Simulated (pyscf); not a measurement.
Routes from SnH₄ (SMILES [SnH4]) + H₂S (SMILES S)

Candidate steps break at most two bonds and form at most two; the step found in row 2 breaks three (two Sn–H, one S–H) and forms two (S–H, H–H). Each was searched with GFN2-xTB (tblite) first. Structures and frequencies: ωB97X-D3(BJ)/def2-SVP in PySCF. Energies: ωB97M-D3(BJ)/def2-TZVP, kcal/mol, from the separated reactants, singlet surface; ΔG‡ with ideal gas, 1 atm, RRHO with modes under 100 cm⁻¹ raised to 100, one conformer, R ln 2 for chiral ones without a mode under 150 cm⁻¹.

```tsv
products	type	ΔE‡	ΔE	ΔG‡ 298 K	ΔG‡ 900 K	ν‡ (cm⁻¹)
HS–SnH₃ + H₂	four-centre exchange	43.3	-7.7	50.8	67.7	1553i
SnH₂ [singlet] + H₂S + H₂	multi-bond step	54.0	+22.8	60.5	77.2	1731i
```

Row 2: On the product side the descent ends in a bound adduct (not fully relaxed), 8.2 kcal/mol under the separated species and 36.1 kcal/mol under the saddle at ωB97X-D3(BJ)/def2-TZVP. 

Plain bond fissions and candidates not yet searched are not listed, and one of them may be faster. Each barrier is that of the saddle found; lower ones may exist. Elements past Kr carry the def2 core potentials, without spin-orbit coupling.
